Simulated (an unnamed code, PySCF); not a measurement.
Gas-phase reaction in SMILES: F[Si](F)(F)F + 4 [H][H] (H2) → 4 F (HF) + [SiH4] (SiH4)
Structures are relaxed separately at B3LYP-D3(BJ)/def2-TZVP in the unnamed code.

Quantity: energy of full hydrogenation (enthalpy at 298 K, with B3LYP-D3(BJ) rigid-rotor harmonic-oscillator terms from PySCF), in kcal/mol. Cores are frozen in the correlated levels unless marked. Spin-orbit coupling is left out. Non-relativistic. CBS marks a two-point X^-3 extrapolation of the correlation energy; Hartree-Fock from the larger set. The bracket is a focal-point correction in the basis named.

From measured enthalpies of formation at 298 K: 133.5 kcal/mol (F[Si](F)(F)F -386.0, G2/97 table; [H][H] (H2) 0.0, ATcT 1.112; F (HF) -65.2, ATcT 1.112; [SiH4] (SiH4) 8.2, G2/97 table). It holds spin-orbit effects, which the calculations lack, and core correlation, which the frozen-core levels lack. This is an older compilation, not checked against later work.

```json
[
 {"level": "HF/STO-3G", "program": "unnamed code", "energy of full hydrogenation (kcal/mol)": "81.4", "error against measurement": "-52.1"},
 {"level": "HF/def2-TZVPD", "program": "PySCF", "energy of full hydrogenation (kcal/mol)": "131.0", "error against measurement": "-2.5"},
 {"level": "HF-D4/def2-TZVPD", "program": "PySCF + dftd4", "energy of full hydrogenation (kcal/mol)": "134.8", "error against measurement": "1.3"},
 {"level": "PBE/def2-TZVPD", "program": "unnamed code", "energy of full hydrogenation (kcal/mol)": "117.4", "error against measurement": "-16.1"},
 {"level": "r2SCAN/def2-TZVPD", "program": "unnamed code", "energy of full hydrogenation (kcal/mol)": "134.7", "error against measurement": "1.2"},
 {"level": "PBE0/def2-SVP", "program": "unnamed code", "energy of full hydrogenation (kcal/mol)": "115.3", "error against measurement": "-18.2"},
 {"level": "PBE0-D3(BJ)/def2-TZVPD", "program": "unnamed code + dftd3", "energy of full hydrogenation (kcal/mol)": "119.5", "error against measurement": "-14.0"},
 {"level": "BHLYP-D3(BJ)/def2-TZVPD", "program": "unnamed code + dftd3", "energy of full hydrogenation (kcal/mol)": "130.3", "error against measurement": "-3.2"},
 {"level": "HSE06-D4/def2-TZVPD", "program": "unnamed code + dftd4", "energy of full hydrogenation (kcal/mol)": "119.9", "error against measurement": "-13.6"},
 {"level": "CAM-B3LYP-D3(BJ)/def2-TZVPD", "program": "unnamed code + dftd3", "energy of full hydrogenation (kcal/mol)": "128.9", "error against measurement": "-4.6"},
 {"level": "CAM-B3LYP/def2-TZVPD", "program": "unnamed code", "energy of full hydrogenation (kcal/mol)": "128.6", "error against measurement": "-4.9"},
 {"level": "LC-wPBE-D4/def2-TZVPD", "program": "unnamed code + dftd4", "energy of full hydrogenation (kcal/mol)": "122.9", "error against measurement": "-10.6"},
 {"level": "MP2/cc-pV(D+d)Z", "program": "unnamed code", "energy of full hydrogenation (kcal/mol)": "114.6", "error against measurement": "-18.9"},
 {"level": "MP2/aug-cc-pV(T+d)Z", "program": "unnamed code", "energy of full hydrogenation (kcal/mol)": "130.3", "error against measurement": "-3.2"},
 {"level": "RI-MP2/aug-cc-pV(T+d)Z", "program": "unnamed code", "energy of full hydrogenation (kcal/mol)": "130.3", "error against measurement": "-3.2"},
 {"level": "CCSD/6-31G*", "program": "unnamed code", "energy of full hydrogenation (kcal/mol)": "164.5", "error against measurement": "31.0"},
 {"level": "CCSD/cc-pV(D+d)Z", "program": "unnamed code", "energy of full hydrogenation (kcal/mol)": "106.0", "error against measurement": "-27.5"},
 {"level": "CCSD(T)/aug-cc-pV(T+d)Z", "program": "unnamed code", "energy of full hydrogenation (kcal/mol)": "126.8", "error against measurement": "-6.7"},
 {"level": "CCSD(T)/cc-pV(T+d)Z", "program": "unnamed code", "energy of full hydrogenation (kcal/mol)": "130.3", "error against measurement": "-3.2"},
 {"level": "CCSD(T)/cc-pwCVTZ", "program": "unnamed code", "energy of full hydrogenation (kcal/mol)": "133.8", "error against measurement": "0.3"},
 {"level": "RI-MP2/CBS(aug-cc-pV(T+d)Z,aug-cc-pV(Q+d)Z)+[CCSD(T)-MP2]/aug-cc-pV(T+d)Z", "program": "unnamed code", "energy of full hydrogenation (kcal/mol)": "130.1", "error against measurement": "-3.4"}
]
```
